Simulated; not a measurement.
## Nudged elastic band run: CH$_{6}$AlO

Input:

```yaml
crystal:
  periodic: [false, false, false]
  atoms:
    - { symbol: Al, position_ang: [0.15614, -0.085104, -0.997679] }
    - { symbol: H, position_ang: [0.44773, -0.09119, 0.558816] }
    - { symbol: H, position_ang: [1.263937, 0.194995, -2.081637] }
    - { symbol: O, position_ang: [-1.415536, -0.395099, -1.55487] }
    - { symbol: H, position_ang: [-2.157536, -0.551547, -0.992089] }
    - { symbol: C, position_ang: [-0.13686, 0.019896, 4.627774] }
    - { symbol: H, position_ang: [-0.301324, -0.848188, 5.236139] }
    - { symbol: H, position_ang: [0.266225, -0.084895, 3.639292] }
    - { symbol: H, position_ang: [-0.364377, 0.994332, 5.014254] }
magnetization:
  spin_polarized: true
  initial_magnetization: 1
basis:
  gaussian: { orbitals: "6-31G*" }
hamiltonian:
  xc: hf
neb:
  order_check: false
  images: 4
  f_tol: 0.05
  max_iterations: 60
  climbing: false
  final_atoms:
    - { symbol: Al, position_ang: [-0.15022101, -0.80340302, -0.79735211] }
    - { symbol: H, position_ang: [0.77463137, 0.40602728, 2.60726686] }
    - { symbol: H, position_ang: [1.06402445, 0.21886549, -0.63901157] }
    - { symbol: O, position_ang: [-1.66205803, -0.11282512, -1.16887006] }
    - { symbol: H, position_ang: [-2.4520337, -0.61874167, -1.28140556] }
    - { symbol: C, position_ang: [0.19132095, 0.09391351, 3.46647632] }
    - { symbol: H, position_ang: [-0.28369684, -0.85944003, 3.26178565] }
    - { symbol: H, position_ang: [0.8448576, -0.00879109, 4.32504196] }
    - { symbol: H, position_ang: [-0.56842579, 0.83759466, 3.6760685] }
  initial_path:
    images:
      - { positions_ang: [[0.15614, -0.085104, -0.997679], [0.44773, -0.09119, 0.558816], [1.263937, 0.194995, -2.081637], [-1.415536, -0.395099, -1.55487], [-2.157536, -0.551547, -0.992089], [-0.13686, 0.019896, 4.627774], [-0.301324, -0.848188, 5.236139], [0.266225, -0.084895, 3.639292], [-0.364377, 0.994332, 5.014254]] }
      - { positions_ang: [[0.08601456, -0.04787129, -0.5996261], [0.26931859, -0.05299336, 1.05822125], [1.2873515, 0.13158649, -1.56818895], [-1.47753379, -0.24542782, -1.28283127], [-2.11885992, -0.68213937, -0.86019121], [-0.07493069, 0.01251273, 4.06355738], [-0.39095301, -0.86527233, 4.57856838], [0.58699209, -0.06209081, 3.61380942], [-0.40900033, 0.96489575, 4.4466811]] }
      - { positions_ang: [[0.01588912, -0.01063857, -0.2015732], [0.09090718, -0.01479672, 1.55762651], [1.310766, 0.06817798, -1.05474091], [-1.53953158, -0.09575664, -1.01079253], [-2.08018384, -0.81273174, -0.72829342], [-0.01300139, 0.00512947, 3.49934076], [-0.48058201, -0.88235667, 3.92099777], [0.90775918, -0.03928662, 3.58832684], [-0.45362366, 0.9354595, 3.87910819]] }
      - { positions_ang: [[-0.04538308, -0.15429838, -0.16150782], [0.15628745, 0.08464674, 1.96731668], [1.27078349, 0.07295208, -0.76621582], [-1.58883599, -0.03930186, -0.93359255], [-2.13908338, -0.82617067, -0.78615673], [0.0526348, 0.01993297, 3.26708122], [-0.47705658, -0.88460707, 3.5261271], [1.0234857, -0.02406584, 3.72547683], [-0.49443341, 0.90411204, 3.61147109]] }
      - { positions_ang: [[-0.09780204, -0.4788507, -0.47942997], [0.46545941, 0.24533701, 2.28729177], [1.16740397, 0.14590878, -0.70261369], [-1.62544701, -0.07606349, -1.0512313], [-2.29555854, -0.72245617, -1.03378114], [0.12197788, 0.05692324, 3.36677877], [-0.38037671, -0.87202355, 3.39395637], [0.93417165, -0.01642847, 4.0252594], [-0.5314296, 0.87085335, 3.6437698]] }
      - { positions_ang: [[-0.15022101, -0.80340302, -0.79735211], [0.77463137, 0.40602728, 2.60726686], [1.06402445, 0.21886549, -0.63901157], [-1.66205803, -0.11282512, -1.16887006], [-2.4520337, -0.61874167, -1.28140556], [0.19132095, 0.09391351, 3.46647632], [-0.28369684, -0.85944003, 3.26178565], [0.8448576, -0.00879109, 4.32504196], [-0.56842579, 0.83759466, 3.6760685]] }
```

Command:

```bash
$ dft run input.yaml --threads 1 --pin off --max-ram 2048MiB --backend cpu --events-out ev --progress --plain --runs-dir out
```

Output, in part (warnings, iteration lines, the closing report on the highest movable image, with atoms numbered from 0):

```
NEB end point (image 0): max|allowed force component| = 1.833e-2 eV/Å (the criterion of neb.relax_end_points is 1.000e-2)
NEB end point (image 5): max|allowed force component| = 1.926e-2 eV/Å (the criterion of neb.relax_end_points is 1.000e-2)
NEB iter   1: max|band force component| = 2.058e1 eV/Å  barrier→ = 2.8123 eV  barrier← = 3.5761 eV  Δτ_max = 0.1966 Å  (254 SCF iters)
NEB iter   2: max|band force component| = 1.877e0 eV/Å  barrier→ = 0.4354 eV  barrier← = 1.1992 eV  Δτ_max = 0.2000 Å  (153 SCF iters)
NEB iter   3: max|band force component| = 1.219e0 eV/Å  barrier→ = 0.1379 eV  barrier← = 0.9017 eV  Δτ_max = 0.1994 Å  (141 SCF iters)
NEB iter   4: max|band force component| = 1.284e0 eV/Å  barrier→ = 0.1708 eV  barrier← = 0.9346 eV  Δτ_max = 0.1008 Å  (149 SCF iters)
NEB iter   5: max|band force component| = 6.827e-1 eV/Å  barrier→ = 0.1387 eV  barrier← = 0.9025 eV  Δτ_max = 0.0978 Å  (147 SCF iters)
NEB iter   6: max|band force component| = 3.802e-1 eV/Å  barrier→ = 0.0732 eV  barrier← = 0.8370 eV  Δτ_max = 0.0995 Å  (145 SCF iters)
NEB iter   7: max|band force component| = 4.282e-1 eV/Å  barrier→ = 0.0651 eV  barrier← = 0.8289 eV  Δτ_max = 0.0500 Å  (145 SCF iters)
NEB iter   8: max|band force component| = 1.754e-1 eV/Å  barrier→ = 0.0599 eV  barrier← = 0.8237 eV  Δτ_max = 0.0993 Å  (148 SCF iters)
NEB iter   9: max|band force component| = 1.299e-1 eV/Å  barrier→ = 0.0528 eV  barrier← = 0.8167 eV  Δτ_max = 0.1005 Å  (148 SCF iters)
NEB iter  10: max|band force component| = 6.461e-1 eV/Å  barrier→ = 0.0599 eV  barrier← = 0.8237 eV  Δτ_max = 0.0498 Å  (144 SCF iters)
NEB iter  11: max|band force component| = 3.056e-1 eV/Å  barrier→ = 0.0514 eV  barrier← = 0.8152 eV  Δτ_max = 0.1000 Å  (150 SCF iters)
NEB iter  12: max|band force component| = 1.343e-1 eV/Å  barrier→ = 0.0416 eV  barrier← = 0.8054 eV  Δτ_max = 0.1703 Å  (143 SCF iters)
NEB iter  13: max|band force component| = 2.066e-1 eV/Å  barrier→ = 0.0467 eV  barrier← = 0.8105 eV  Δτ_max = 0.0850 Å  (140 SCF iters)
NEB iter  14: max|band force component| = 1.435e-1 eV/Å  barrier→ = 0.0355 eV  barrier← = 0.7993 eV  Δτ_max = 0.0855 Å  (145 SCF iters)
NEB iter  15: max|band force component| = 1.446e-1 eV/Å  barrier→ = 0.0319 eV  barrier← = 0.7958 eV  Δτ_max = 0.0428 Å  (146 SCF iters)
NEB iter  16: max|band force component| = 1.987e-1 eV/Å  barrier→ = 0.0286 eV  barrier← = 0.7925 eV  Δτ_max = 0.0216 Å  (139 SCF iters)
NEB iter  17: max|band force component| = 1.170e-1 eV/Å  barrier→ = 0.0256 eV  barrier← = 0.7894 eV  Δτ_max = 0.0214 Å  (133 SCF iters)
NEB iter  18: max|band force component| = 1.417e-1 eV/Å  barrier→ = 0.0231 eV  barrier← = 0.7870 eV  Δτ_max = 0.0107 Å  (126 SCF iters)
NEB iter  19: max|band force component| = 1.591e-1 eV/Å  barrier→ = 0.0220 eV  barrier← = 0.7859 eV  Δτ_max = 0.0053 Å  (121 SCF iters)
NEB iter  20: max|band force component| = 1.466e-1 eV/Å  barrier→ = 0.0220 eV  barrier← = 0.7858 eV  Δτ_max = 0.0053 Å  (119 SCF iters)
NEB iter  21: max|band force component| = 1.497e-1 eV/Å  barrier→ = 0.0222 eV  barrier← = 0.7860 eV  Δτ_max = 0.0107 Å  (118 SCF iters)
NEB iter  22: max|band force component| = 1.553e-1 eV/Å  barrier→ = 0.0227 eV  barrier← = 0.7865 eV  Δτ_max = 0.0214 Å  (120 SCF iters)
NEB iter  23: max|band force component| = 1.330e-1 eV/Å  barrier→ = 0.0229 eV  barrier← = 0.7867 eV  Δτ_max = 0.0428 Å  (123 SCF iters)
NEB iter  24: max|band force component| = 1.626e-1 eV/Å  barrier→ = 0.0229 eV  barrier← = 0.7868 eV  Δτ_max = 0.0428 Å  (146 SCF iters)
NEB iter  25: max|band force component| = 1.894e-1 eV/Å  barrier→ = 0.0235 eV  barrier← = 0.7874 eV  Δτ_max = 0.0857 Å  (142 SCF iters)
NEB iter  26: max|band force component| = 5.370e-1 eV/Å  barrier→ = 0.0643 eV  barrier← = 0.8281 eV  Δτ_max = 0.0429 Å  (139 SCF iters)
NEB iter  27: max|band force component| = 2.083e-1 eV/Å  barrier→ = 0.0259 eV  barrier← = 0.7897 eV  Δτ_max = 0.0855 Å  (136 SCF iters)
NEB iter  28: max|band force component| = 2.207e-1 eV/Å  barrier→ = 0.0233 eV  barrier← = 0.7871 eV  Δτ_max = 0.0429 Å  (142 SCF iters)
NEB iter  29: max|band force component| = 1.278e-1 eV/Å  barrier→ = 0.0188 eV  barrier← = 0.7827 eV  Δτ_max = 0.0850 Å  (147 SCF iters)
NEB iter  30: max|band force component| = 1.518e-1 eV/Å  barrier→ = 0.0131 eV  barrier← = 0.7770 eV  Δτ_max = 0.0429 Å  (145 SCF iters)
NEB iter  31: max|band force component| = 1.352e-1 eV/Å  barrier→ = 0.0135 eV  barrier← = 0.7773 eV  Δτ_max = 0.0429 Å  (145 SCF iters)
NEB iter  32: max|band force component| = 1.181e-1 eV/Å  barrier→ = 0.0124 eV  barrier← = 0.7762 eV  Δτ_max = 0.0429 Å  (147 SCF iters)
NEB iter  33: max|band force component| = 2.778e-1 eV/Å  barrier→ = 0.0230 eV  barrier← = 0.7868 eV  Δτ_max = 0.0214 Å  (145 SCF iters)
NEB iter  34: max|band force component| = 1.249e-1 eV/Å  barrier→ = 0.0151 eV  barrier← = 0.7789 eV  Δτ_max = 0.0433 Å  (140 SCF iters)
NEB iter  35: max|band force component| = 2.704e-1 eV/Å  barrier→ = 0.0169 eV  barrier← = 0.7807 eV  Δτ_max = 0.0214 Å  (148 SCF iters)
NEB iter  36: max|band force component| = 1.718e-1 eV/Å  barrier→ = 0.0118 eV  barrier← = 0.7756 eV  Δτ_max = 0.0428 Å  (135 SCF iters)
NEB iter  37: max|band force component| = 1.555e-1 eV/Å  barrier→ = 0.0144 eV  barrier← = 0.7782 eV  Δτ_max = 0.0429 Å  (146 SCF iters)
NEB iter  38: max|band force component| = 2.606e-1 eV/Å  barrier→ = 0.0143 eV  barrier← = 0.7781 eV  Δτ_max = 0.0215 Å  (147 SCF iters)
NEB iter  39: max|band force component| = 1.805e-1 eV/Å  barrier→ = 0.0115 eV  barrier← = 0.7753 eV  Δτ_max = 0.0428 Å  (135 SCF iters)
NEB iter  40: max|band force component| = 3.049e-1 eV/Å  barrier→ = 0.0204 eV  barrier← = 0.7843 eV  Δτ_max = 0.0214 Å  (138 SCF iters)
NEB iter  41: max|band force component| = 1.423e-1 eV/Å  barrier→ = 0.0136 eV  barrier← = 0.7774 eV  Δτ_max = 0.0428 Å  (126 SCF iters)
NEB iter  42: max|band force component| = 1.315e-1 eV/Å  barrier→ = 0.0104 eV  barrier← = 0.7742 eV  Δτ_max = 0.0851 Å  (126 SCF iters)
NEB iter  43: max|band force component| = 2.980e-1 eV/Å  barrier→ = 0.0279 eV  barrier← = 0.7917 eV  Δτ_max = 0.0434 Å  (136 SCF iters)
NEB iter  44: max|band force component| = 1.245e-1 eV/Å  barrier→ = 0.0136 eV  barrier← = 0.7774 eV  Δτ_max = 0.0855 Å  (142 SCF iters)
NEB iter  45: max|band force component| = 5.672e-1 eV/Å  barrier→ = 0.0463 eV  barrier← = 0.8101 eV  Δτ_max = 0.0434 Å  (138 SCF iters)
NEB iter  46: max|band force component| = 2.056e-1 eV/Å  barrier→ = 0.0131 eV  barrier← = 0.7769 eV  Δτ_max = 0.0853 Å  (130 SCF iters)
NEB iter  47: max|band force component| = 2.333e-1 eV/Å  barrier→ = 0.0157 eV  barrier← = 0.7795 eV  Δτ_max = 0.0427 Å  (139 SCF iters)
NEB iter  48: max|band force component| = 5.885e-2 eV/Å  barrier→ = 0.0081 eV  barrier← = 0.7719 eV  Δτ_max = 0.0854 Å  (125 SCF iters)
NEB iter  49: max|band force component| = 5.557e-2 eV/Å  barrier→ = 0.0083 eV  barrier← = 0.7722 eV  Δτ_max = 0.0741 Å  (139 SCF iters)
NEB iter  50: max|band force component| = 5.085e-2 eV/Å  barrier→ = 0.0079 eV  barrier← = 0.7717 eV  Δτ_max = 0.0894 Å  (139 SCF iters)
NEB iter  51: max|band force component| = 7.653e-1 eV/Å  barrier→ = 0.0555 eV  barrier← = 0.8194 eV  Δτ_max = 0.0427 Å  (137 SCF iters)
NEB iter  52: max|band force component| = 3.183e-1 eV/Å  barrier→ = 0.0171 eV  barrier← = 0.7809 eV  Δτ_max = 0.0389 Å  (135 SCF iters)
NEB iter  53: max|band force component| = 5.946e-2 eV/Å  barrier→ = 0.0095 eV  barrier← = 0.7734 eV  Δτ_max = 0.0856 Å  (131 SCF iters)
NEB iter  54: max|band force component| = 1.786e-1 eV/Å  barrier→ = 0.0110 eV  barrier← = 0.7749 eV  Δτ_max = 0.0430 Å  (131 SCF iters)
NEB iter  55: max|band force component| = 3.229e-1 eV/Å  barrier→ = 0.0144 eV  barrier← = 0.7782 eV  Δτ_max = 0.0214 Å  (127 SCF iters)
NEB iter  56: max|band force component| = 1.119e-1 eV/Å  barrier→ = 0.0083 eV  barrier← = 0.7721 eV  Δτ_max = 0.0374 Å  (121 SCF iters)
NEB iter  57: max|band force component| = 6.150e-2 eV/Å  barrier→ = 0.0079 eV  barrier← = 0.7717 eV  Δτ_max = 0.0391 Å  (125 SCF iters)
NEB iter  58: max|band force component| = 5.447e-2 eV/Å  barrier→ = 0.0074 eV  barrier← = 0.7713 eV  Δτ_max = 0.0184 Å  (125 SCF iters)
NEB iter  59: max|band force component| = 2.221e-2 eV/Å  barrier→ = 0.0070 eV  barrier← = 0.7709 eV  Δτ_max = 0.0000 Å  (311 SCF iters)
Total energy: -9744.42840259 eV, -358.1011387844 hartree
Atom 0 at    -0.142205     0.065597    -0.714185 Å, force    -0.013561    -0.000392    -0.006539 eV/Å
Atom 1 at    -0.532885     0.482171     0.761039 Å, force     0.000709     0.010368     0.003730 eV/Å
Atom 2 at     1.258701     0.375437    -1.366023 Å, force    -0.002956    -0.005036     0.005676 eV/Å
Atom 3 at    -1.278089    -0.754133    -1.672190 Å, force     0.001674    -0.003625    -0.011180 eV/Å
Atom 4 at    -2.148077    -0.983426    -1.384979 Å, force     0.010340     0.002239     0.004641 eV/Å
Atom 5 at     0.149362    -0.008086     4.463998 Å, force     0.003026     0.002768    -0.000171 eV/Å
Atom 6 at    -0.805950    -0.483025     4.353254 Å, force     0.004216     0.000730     0.001364 eV/Å
Atom 7 at     1.034957    -0.602871     4.575999 Å, force    -0.002182    -0.001786     0.004390 eV/Å
Atom 8 at     0.222585     1.061536     4.433087 Å, force    -0.001268    -0.005265    -0.001911 eV/Å
Dipole moment:    -0.185203     0.016809     0.232967 e Å
```

The forces met the threshold. A structure lower than the last end lies on the path between it and the top, so the climb from that side starts below the end, which may itself be a saddle point or a shallow side well. The top lies less than 8 meV above the higher end, about what the thresholds resolve: that end is a shoulder or a very shallow well. No image climbed, so the highest image needn't sit at the top of the path. A band with more images between the same ends climbed to 0.85 eV, so this one has probably stepped over the top.

Final band (atoms are numbered from 1 in the order of the input):

```tsv
image	path coordinate (Å)	energy (kJ/mol)	Al1–H2 (Å)	H2–C6 (Å)
0	0.00	0.0	1.58	4.11
1	2.49	0.7	1.58	3.80
2	4.98	-5.1	1.58	3.73
3	7.47	-72.3	3.22	1.09
4	9.96	-75.4	3.99	1.08
5	12.45	-73.7	3.73	1.08
```

The run took 3.1 min on 1 thread of Arm Neoverse V1 (shared host), peak memory 0.1 GiB.
